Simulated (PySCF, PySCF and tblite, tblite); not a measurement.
# C₃H₇F: conformers and averaged spectra

Which conformers does C₃H₇F (`CCCF`) populate, and what do their averaged NMR parameters look like?

Computed with tblite 0.8.0 (tight binding) and PySCF 2.14.0 (DFT, with response routines of our own); each step states its level. Atoms count from 0 throughout.

### Step 1. The starting structure

11 atoms, charge 0, multiplicity 1; geometry from: MMFF94s geometry.

Bonds of the start (Å): C0–C1 1.54, C0–H4 1.09, C0–H5 1.08, C0–H6 1.09, C1–C2 1.51, C1–H7 1.09, C1–H8 1.10, C2–F3 1.35, C2–H10 1.10, C2–H9 1.10.

### Step 2. GFN2-xTB relaxation, conformer 1

What the job is given:

```
{"job": {"xc": "GFN2-xTB", "basis": "xTB", "kind": "relax"}, "charge": 0, "multiplicity": 1}
C      1.188200    -0.478900     0.083500
C      0.128500     0.618200    -0.097100
C     -1.264700     0.041000    -0.092900
F     -1.530300    -0.528000     1.097700
H      1.125700    -1.204100    -0.725600
H      2.178600    -0.040800     0.084600
H      1.040300    -1.008100     1.025200
H      0.324400     1.157900    -1.018100
H      0.235600     1.325000     0.738600
H     -2.016800     0.835300    -0.245100
H     -1.404100    -0.714800    -0.876700
```

Command:

```console
$ OMP_NUM_THREADS=1 python ens_run.py task.json out
```

The driver reads the study from task.json and runs its stages one after another.

The program printed:

```text
step      E/eV     max force
  0    -400.63807    1.142
  1    -400.66276    0.185
  2    -400.66466    0.118
  3    -400.66635    0.099
  4    -400.66713    0.089
  5    -400.66805    0.073
  6    -400.66843    0.048
  7    -400.66874    0.050
  8    -400.66896    0.037
  9    -400.66896    0.037
 10    -400.66905    0.023
 11    -400.66914    0.024
 12    -400.66919    0.023
 13    -400.66928    0.030
 14    -400.66932    0.030
 15    -400.66936    0.025
 16    -400.66941    0.022
 17    -400.66947    0.023
 18    -400.66953    0.024
 19    -400.66957    0.023
 20    -400.66961    0.022
 21    -400.66966    0.025
 22    -400.66973    0.029
 23    -400.66982    0.031
 24    -400.66991    0.030
 25    -400.66999    0.031
 26    -400.67011    0.039
 27    -400.67025    0.039
 28    -400.67038    0.028
 29    -400.67046    0.020
 30    -400.67050    0.015
 31    -400.67052    0.011
 32    -400.67053    0.008
 33    -400.67054    0.006
 34    -400.67055    0.009
 35    -400.67055    0.007
 36    -400.67056    0.006
 37    -400.67056    0.005
 38    -400.67056    0.005
 39    -400.67057    0.004
 40    -400.67057    0.004
```

Relaxing gained 0.032 eV and moved the atoms by 0.04 Å on average (rms).

GFN2-xTB relaxation, conformer 2:

What the job is given:

```
{"job": {"xc": "GFN2-xTB", "basis": "xTB", "kind": "relax"}, "charge": 0, "multiplicity": 1}
C     -1.265800     0.099500    -0.260700
C      0.054500    -0.587500    -0.064300
C      1.171600     0.388200     0.290900
F      2.321500    -0.290500     0.447900
H     -2.051000    -0.631800    -0.497400
H     -1.588300     0.633400     0.643200
H     -1.217600     0.828100    -1.083900
H      0.341200    -1.141600    -0.954700
H     -0.020700    -1.338200     0.747800
H      1.312600     1.117700    -0.510700
H      0.947500     0.925400     1.215900
```

The program printed:

```text
step      E/eV     max force
  0    -400.63998    1.046
  1    -400.67287    0.226
  2    -400.67527    0.154
  3    -400.67712    0.118
  4    -400.67801    0.096
  5    -400.67890    0.079
  6    -400.67913    0.030
  7    -400.67913    0.030
  8    -400.67920    0.027
  9    -400.67937    0.025
 10    -400.67940    0.023
 11    -400.67947    0.018
 12    -400.67951    0.019
 13    -400.67956    0.020
 14    -400.67960    0.014
 15    -400.67963    0.014
 16    -400.67965    0.015
 17    -400.67968    0.016
 18    -400.67970    0.012
 19    -400.67972    0.011
 20    -400.67973    0.009
 21    -400.67975    0.009
 22    -400.67975    0.006
 23    -400.67975    0.004
```

The energy fell by 0.040 eV, and the atoms moved 0.02 Å (root mean square).

### Step 3. DFT optimisation, start 1: PBE0-D3(BJ)/def2-SVP

What the job is given:

```
{"job": {"kind": "geom", "xc": "PBE0", "basis": "def2-SVP", "d3": "d3bj", "grid": 1, "maxiter": 40}, "charge": 0, "multiplicity": 1}
C      1.192895    -0.479782     0.069460
C      0.147042     0.618420    -0.083410
C     -1.265336     0.051567    -0.091929
F     -1.574839    -0.489124     1.134342
H      1.147243    -1.170660    -0.769842
H      2.190994    -0.051460     0.111472
H      1.016011    -1.037138     0.986135
H      0.299744     1.161522    -1.017553
H      0.232980     1.326422     0.742996
H     -2.011561     0.829675    -0.284237
H     -1.369749    -0.756771    -0.823398
```

The program printed:

```text
step      E/eV     max force
  0     -5931.28734   0.9798
  1     -5931.31916   0.3566
  2     -5931.31927   0.2325
  3     -5931.32383   0.0435
  4     -5931.32423   0.0917
  5     -5931.32451   0.0100
```

It took 12 s on 1 thread of Arm Neoverse V2, shared host; peak memory 0.36 GiB.

The energy fell by 0.037 eV, and the atoms moved 0.06 Å (root mean square).

### Step 4. DFT optimisation, start 2: PBE0-D3(BJ)/def2-SVP

What the job is given:

```
{"job": {"kind": "geom", "xc": "PBE0", "basis": "def2-SVP", "d3": "d3bj", "grid": 1, "maxiter": 40}, "charge": 0, "multiplicity": 1}
C     -1.277802     0.103086    -0.261009
C      0.053964    -0.606632    -0.058650
C      1.154051     0.386771     0.284597
F      2.351838    -0.264983     0.461468
H     -2.054246    -0.617425    -0.503356
H     -1.570594     0.633568     0.642315
H     -1.209469     0.822163    -1.074304
H      0.335096    -1.143705    -0.966568
H     -0.027728    -1.335116     0.750344
H      1.307889     1.111457    -0.522092
H      0.942426     0.913488     1.221292
```

The program printed:

```text
step      E/eV     max force
  0     -5931.27192   0.8767
  1     -5931.30379   0.1742
  2     -5931.30448   0.0258
  3     -5931.30450   0.0216
```

Run time: 7.5 s. Hardware: 1 thread of Arm Neoverse V2, shared host; peak memory 0.36 GiB.

The energy fell by 0.033 eV, and the atoms moved 0.02 Å (root mean square).

### Step 5. Shieldings, conformer 1: PBE0/pcSseg-2

What the job is given:

```
{"job": {"xc": "PBE0", "basis": "pcSseg-2", "kind": "nmr", "pop": true}, "charge": 0, "multiplicity": 1}
C      1.194903    -0.476029     0.088483
C      0.136529     0.599574    -0.093412
C     -1.272677     0.055237    -0.084709
F     -1.537496    -0.574827     1.109819
H      1.162535    -1.212121    -0.731116
H      2.206814    -0.045690     0.112850
H      1.032975    -1.019519     1.030817
H      0.285073     1.136384    -1.046256
H      0.222871     1.356470     0.704657
H     -2.011325     0.864318    -0.219958
H     -1.414777    -0.681126    -0.897140
```

The program printed:

```text
coarse grid: 8688 points
cycle   1  E = -218.1688945483  dE =  1.705e-01  |g| = 5.057e-01  |ddm| = 1.964e+00
cycle   2  E = -218.1353475085  dE =  3.355e-02  |g| = 7.005e-01  |ddm| = 7.570e-01
cycle   3  E = -218.2161488061  dE = -8.080e-02  |g| = 6.082e-02  |ddm| = 4.600e-01
cycle   4  E = -218.2166491048  dE = -5.003e-04  |g| = 2.830e-02  |ddm| = 4.231e-02
cycle   5  E = -218.2168209923  dE = -1.719e-04  |g| = 4.386e-03  |ddm| = 1.949e-02
cycle   6  E = -218.2168247649  dE = -3.773e-06  |g| = 5.216e-04  |ddm| = 3.056e-03
final grid: 82832 points
cycle   7  E = -218.2183370063  dE = -8.594e-05  |g| = 7.106e-03  |ddm| = 3.263e-02
cycle   8  E = -218.2183312138  dE =  5.792e-06  |g| = 8.964e-03  |ddm| = 9.500e-03
cycle   9  E = -218.2183488722  dE = -1.766e-05  |g| = 8.819e-04  |ddm| = 5.121e-03
cycle  10  E = -218.2183489675  dE = -9.527e-08  |g| = 3.744e-04  |ddm| = 7.288e-04
cycle  11  E = -218.2183489890  dE = -2.150e-08  |g| = 4.681e-05  |ddm| = 2.224e-04
cycle  12  E = -218.2183489894  dE = -4.018e-10  |g| = 1.460e-05  |ddm| = 3.979e-05
converged SCF energy = -218.2183489894

GIAO shielding tensors (ppm)
atom      isotropic    diamagn.    paramagn.     s11        s22        s33       span
  0 C      172.054     241.851     -69.797    156.758    174.074    185.330     28.572
  1 C      155.436     241.714     -86.278    144.992    155.626    165.690     20.698
  2 C       96.217     236.917    -140.700     60.182     80.144    148.326     88.143
  3 F      421.193     467.681     -46.488    379.702    431.158    452.720     73.018
  4 H       30.560      29.818       0.742     26.827     28.040     36.814      9.987
  5 H       30.240      28.753       1.487     25.913     27.860     36.946     11.033
  6 H       29.808      29.597       0.212     25.404     28.985     35.035      9.631
  7 H       29.943      30.056      -0.113     25.534     28.398     35.896     10.362
  8 H       29.419      29.950      -0.531     25.153     28.228     34.876      9.723
  9 H       26.727      28.230      -1.503     22.548     27.019     30.614      8.067
 10 H       27.078      29.220      -2.141     23.010     27.087     31.138      8.128
```

Wall time 16 s (1 thread of Arm Neoverse V2, shared host); peak memory 0.97 GiB.

Key values: HOMO -9.24 eV, LUMO 0.68 eV; dipole 1.80 D.

### Step 6. Single-point energy, conformer 1: PBE0/def2-TZVP

Changed since step 5:

```diff
@@ -1,2 +1,2 @@
-{"job": {"xc": "PBE0", "basis": "pcSseg-2", "kind": "nmr", "pop": true}, "charge": 0, "multiplicity": 1}
+{"job": {"xc": "PBE0", "basis": "def2-TZVP", "kind": "sp"}, "charge": 0, "multiplicity": 1}
 C      1.194903    -0.476029     0.088483
```

The program printed:

```text
coarse grid: 8688 points
cycle   1  E = -218.1729136644  dE =  1.739e-01  |g| = 5.009e-01  |ddm| = 2.133e+00
cycle   2  E = -218.1400838438  dE =  3.283e-02  |g| = 6.960e-01  |ddm| = 8.938e-01
cycle   3  E = -218.2195763278  dE = -7.949e-02  |g| = 5.791e-02  |ddm| = 5.511e-01
cycle   4  E = -218.2200246747  dE = -4.483e-04  |g| = 2.963e-02  |ddm| = 4.774e-02
cycle   5  E = -218.2202115656  dE = -1.869e-04  |g| = 4.129e-03  |ddm| = 2.160e-02
cycle   6  E = -218.2202150473  dE = -3.482e-06  |g| = 5.480e-04  |ddm| = 3.497e-03
final grid: 82832 points
cycle   7  E = -218.2171240558  dE = -5.650e-05  |g| = 7.006e-03  |ddm| = 3.687e-02
cycle   8  E = -218.2171187424  dE =  5.313e-06  |g| = 8.654e-03  |ddm| = 1.003e-02
cycle   9  E = -218.2171354464  dE = -1.670e-05  |g| = 8.762e-04  |ddm| = 5.494e-03
cycle  10  E = -218.2171355431  dE = -9.672e-08  |g| = 3.159e-04  |ddm| = 8.177e-04
cycle  11  E = -218.2171355586  dE = -1.552e-08  |g| = 4.270e-05  |ddm| = 2.357e-04
cycle  12  E = -218.2171355590  dE = -3.609e-10  |g| = 1.379e-05  |ddm| = 4.197e-05
converged SCF energy = -218.2171355590
```

Wall time 3.6 s (1 thread of Arm Neoverse V2, shared host); peak memory 0.71 GiB.

This run: HOMO -9.21 eV, LUMO 1.29 eV; dipole 1.74 D.

### Step 7. Shieldings, conformer 2: PBE0/pcSseg-2

What the job is given:

```
{"job": {"xc": "PBE0", "basis": "pcSseg-2", "kind": "nmr", "pop": false}, "charge": 0, "multiplicity": 1}
C     -1.275681     0.101193    -0.257856
C      0.061538    -0.592645    -0.058196
C      1.169743     0.375476     0.284090
F      2.352570    -0.294827     0.473574
H     -2.065553    -0.621601    -0.507793
H     -1.593398     0.636298     0.651409
H     -1.231165     0.837686    -1.076310
H      0.350904    -1.144559    -0.967732
H     -0.006957    -1.339464     0.750104
H      1.311517     1.113028    -0.526364
H      0.931909     0.932086     1.209111
```

The program printed:

```text
coarse grid: 8688 points
cycle   1  E = -218.1714527154  dE =  1.718e-01  |g| = 4.955e-01  |ddm| = 1.972e+00
cycle   2  E = -218.1445981163  dE =  2.685e-02  |g| = 6.679e-01  |ddm| = 8.005e-01
cycle   3  E = -218.2161771020  dE = -7.158e-02  |g| = 6.024e-02  |ddm| = 4.890e-01
cycle   4  E = -218.2166668226  dE = -4.897e-04  |g| = 2.843e-02  |ddm| = 4.141e-02
cycle   5  E = -218.2168442083  dE = -1.774e-04  |g| = 3.706e-03  |ddm| = 1.899e-02
cycle   6  E = -218.2168468030  dE = -2.595e-06  |g| = 8.530e-04  |ddm| = 2.268e-03
final grid: 82832 points
cycle   7  E = -218.2181473818  dE = -8.288e-05  |g| = 6.866e-03  |ddm| = 3.055e-02
cycle   8  E = -218.2181414740  dE =  5.908e-06  |g| = 8.842e-03  |ddm| = 8.795e-03
cycle   9  E = -218.2181582628  dE = -1.679e-05  |g| = 9.436e-04  |ddm| = 4.851e-03
cycle  10  E = -218.2181583826  dE = -1.198e-07  |g| = 3.423e-04  |ddm| = 8.792e-04
cycle  11  E = -218.2181584006  dE = -1.804e-08  |g| = 4.421e-05  |ddm| = 2.067e-04
cycle  12  E = -218.2181584010  dE = -3.747e-10  |g| = 1.627e-05  |ddm| = 3.601e-05
converged SCF energy = -218.2181584010

GIAO shielding tensors (ppm)
atom      isotropic    diamagn.    paramagn.     s11        s22        s33       span
  0 C      174.734     242.135     -67.402    167.926    169.544    186.731     18.805
  1 C      156.202     241.509     -85.307    140.262    160.218    168.125     27.863
  2 C       94.946     237.087    -142.141     53.040     75.500    156.298    103.258
  3 F      409.663     464.401     -54.739    382.458    393.670    452.861     70.403
  4 H       30.101      28.685       1.416     25.944     27.575     36.784     10.840
  5 H       30.593      29.975       0.618     26.476     28.473     36.830     10.354
  6 H       30.595      29.966       0.629     26.474     28.480     36.832     10.357
  7 H       29.537      29.936      -0.400     25.653     28.557     34.400      8.747
  8 H       29.548      29.943      -0.395     25.655     28.585     34.404      8.749
  9 H       27.058      29.311      -2.253     23.154     28.353     29.666      6.512
 10 H       27.068      29.322      -2.254     23.127     28.389     29.689      6.562
```

Wall time 14 s (1 thread of Arm Neoverse V2, shared host); peak memory 0.98 GiB.

This run: HOMO -9.22 eV, LUMO 0.60 eV; dipole 1.90 D.

(Continued in part 2 of 2.)
